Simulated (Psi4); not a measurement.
**B2NH5 (SMILES BNB) at MP2/aug-pcseg-3 (density fitting, density fitting for correlation, sweep point 4)**

Aim: the vertical electron affinity of B2NH5 at MP2/aug-pcseg-3 (density fitting, density fitting for correlation, sweep point 4), from 2 runs. 

The calculation is run with Psi4 1.11.

**1. Starting point**

The species is B2NH5 (8 atoms), meant as a singlet with charge 0. SMILES: `BNB`. The coordinates come from a PBE0-D4/def2-TZVP relaxation.

Bond lengths: B1–N2 1.417 Å, N2–B3 1.417 Å, B1–H4 1.194 Å, B1–H5 1.197 Å, N2–H6 1.011 Å, B3–H7 1.197 Å, B3–H8 1.194 Å. Angles: B1–N2–B3 125.8°, B1–N2–H6 117.1°, B3–N2–H6 117.1°, N2–B1–H4 118.5°, N2–B1–H5 119.5°, N2–B3–H7 119.4°, N2–B3–H8 118.5°, H4–B1–H5 122.0°, H7–B3–H8 122.0°.

**2. The energy at MP2/aug-pcseg-3 (density fitting, density fitting for correlation, sweep point 4)**

File input.inp:

```
memory 1600 MB

molecule geom {
  0 1
  B     -0.828200     0.654900    -0.693300
  N      0.260000     0.377700     0.170800
  B      0.695200    -0.910900     0.567700
  H     -1.449400    -0.261400    -1.140100
  H     -1.097800     1.791200    -0.954100
  H      0.771000     1.169500     0.536500
  H      1.631600    -1.014200     1.305600
  H      0.109700    -1.864100     0.150900
  units angstrom
  symmetry c1
}

set {
  basis           aug-pcseg-3
  puream          true
  scf_type        df
  num_frozen_docc 3
}

e, wfn = energy("mp2", return_wfn=True)
```

On the command line:

```sh
psi4 -i input.inp -o input.out -n 1
```

input.out:

```text
[...]
  Running in c1 symmetry.
[...]
  Nuclear repulsion =   58.239730875990219
[...]
  Multiplicity = 1
[...]
  Nalpha       = 11
  Nbeta        = 11
[...]
    Number of basis functions: 500
[...]
   @DF-RHF iter   1:  -106.73011149944551   -1.01378e+00   9.22828e-04 DIIS/ADIIS
[...]
   @DF-RHF iter   9:  -106.82934488358813   -3.59051e-10   6.06432e-09 DIIS
[...]
    Orbital Energies [Eh]
    ---------------------
    Doubly Occupied:
       1A    -15.559480     2A     -7.604841     3A     -7.604821
       4A     -1.173165     5A     -0.739926     6A     -0.720096
       7A     -0.599507     8A     -0.547213     9A     -0.479156
      10A     -0.469771    11A     -0.466550
[...]
  @DF-RHF Final Energy:  -106.82934488358813
   => Energetics <=
    Nuclear Repulsion Energy =             58.2397308759902188
    One-Electron Energy =                -258.2090971409896838
    Two-Electron Energy =                  93.1400213814113158
    Total Energy =                       -106.8293448835881350
[...]
 Multipole Moments:
 ------------------------------------------------------------------------------------
     Multipole            Electronic (a.u.)      Nuclear  (a.u.)        Total (a.u.)
 ------------------------------------------------------------------------------------
 L = 1.  Multiply by 2.5417464519 to convert [e a0] to [Debye]
 Dipole X            :          0.2745260           -0.0514687            0.2230573
 Dipole Y            :          0.4256484           -0.0796636            0.3459847
 Dipole Z            :          0.1966169           -0.0369311            0.1596858
 Magnitude           :                                                    0.4415422
[...]
```

Run time: 27 s. Hardware: 1 thread of Intel Xeon Platinum 8375C at 2.90GHz (Ice Lake), shared host; peak memory 1.6 GiB.

**3. The doublet anion at the same level**

File b2h5n.inp:

```
memory 1600 mb

molecule system {
  -1 2
  B     -0.828200     0.654900    -0.693300
  N      0.260000     0.377700     0.170800
  B      0.695200    -0.910900     0.567700
  H     -1.449400    -0.261400    -1.140100
  H     -1.097800     1.791200    -0.954100
  H      0.771000     1.169500     0.536500
  H      1.631600    -1.014200     1.305600
  H      0.109700    -1.864100     0.150900
  symmetry c1
}

set globals {
  basis aug-pcseg-3
  reference uhf
  puream true
  scf_type df
  num_frozen_docc 3
  maxiter 100
}

e, wfn = energy('mp2', return_wfn=True)
print_variables()
```

On the command line:

```sh
psi4 -n 1 b2h5n.inp b2h5n.out
```

b2h5n.out:

```text
[...]
  Running in c1 symmetry.
[...]
  Nuclear repulsion =   58.239730875990219
[...]
  Multiplicity = 2
[...]
  Nalpha       = 12
  Nbeta        = 11
[...]
    Number of basis functions: 500
[...]
   @DF-UHF iter   1:  -106.57771954189150   -8.61389e-01   1.13706e-03 DIIS/ADIIS
[...]
   @DF-UHF iter  16:  -106.81090779041023    6.52022e-10   9.67699e-09 DIIS
[...]
   @S^2 Observed:                7.500010121E-01
[...]
    Orbital Energies [Eh]
    ---------------------
    Alpha Occupied:
       1A    -15.486493     2A     -7.531301     3A     -7.531286
       4A     -1.100198     5A     -0.666612     6A     -0.647315
       7A     -0.525736     8A     -0.474096     9A     -0.406037
      10A     -0.396082    11A     -0.393651    12A      0.018413
    Alpha Virtual:
      13A      0.055235    14A      0.061187    15A      0.068086
      16A      0.070080    17A      0.078141    18A      0.079392
      19A      0.098908    20A      0.105098    21A      0.111038
      22A      0.114491    23A      0.120195    24A      0.124722
      25A      0.125608    26A      0.134985    27A      0.135455
[...]
  @DF-UHF Final Energy:  -106.81090779041023
   => Energetics <=
    Nuclear Repulsion Energy =             58.2397308759902188
    One-Electron Energy =                -259.8027915027163317
    Two-Electron Energy =                  94.7521528363158723
    Total Energy =                       -106.8109077904102264
  UHF NO Occupations:
  HONO-2 :   10  A 1.9999998
  HONO-1 :   11  A 1.9999998
  HONO-0 :   12  A 1.0000000
  LUNO+0 :   13  A 0.0000002
  LUNO+1 :   14  A 0.0000002
[...]
 Multipole Moments:
 ------------------------------------------------------------------------------------
     Multipole            Electronic (a.u.)      Nuclear  (a.u.)        Total (a.u.)
 ------------------------------------------------------------------------------------
 L = 1.  Multiply by 2.5417464519 to convert [e a0] to [Debye]
 Dipole X            :         -0.2397749           -0.0514687           -0.2912436
 Dipole Y            :         -0.3778535           -0.0796636           -0.4575171
 Dipole Z            :         -0.1713357           -0.0369311           -0.2082668
 Magnitude           :                                                    0.5809646
[...]
```

Wall time 34 s (1 thread of Intel Xeon Platinum 8375C at 2.90GHz (Ice Lake), shared host); peak memory 1.6 GiB.

**4. Outcome**

At MP2/aug-pcseg-3 (density fitting, density fitting for correlation, sweep point 4), 3 core orbitals frozen:

| quantity | value |
| --- | --- |
| singlet B2NH5: total energy | -107.27120 Eh |
| singlet B2NH5: HOMO energy (Hartree–Fock orbitals) | -12.70 eV |
| singlet B2NH5: LUMO energy (Hartree–Fock orbitals) | 0.43 eV |
| singlet B2NH5: HOMO–LUMO gap (Hartree–Fock orbitals) | 13.12 eV |
| singlet B2NH5: correlation energy (3 core orbitals frozen) | -441.9 mEh |
| doublet anion: total energy | -107.25368 Eh |
| doublet anion: HOMO energy (Hartree–Fock orbitals) (highest over α and β) | 0.50 eV |
| doublet anion: LUMO energy (Hartree–Fock orbitals) (lowest over α and β) | 1.50 eV |
| doublet anion: correlation energy (3 core orbitals frozen) | -442.8 mEh |
| doublet anion: ⟨S²⟩ of the reference determinant | 0.750 |
| vertical electron affinity (to the doublet anion) | -0.477 eV |

In words: The anion lies 0.48 eV (11.0 kcal/mol) above the neutral: the electron isn't bound at this level, and such a value depends on the basis. The HOMO (doublet anion) lies at positive energy, 0.50 eV: the electron is unbound at this level or held by a compact basis; values depend on the basis.
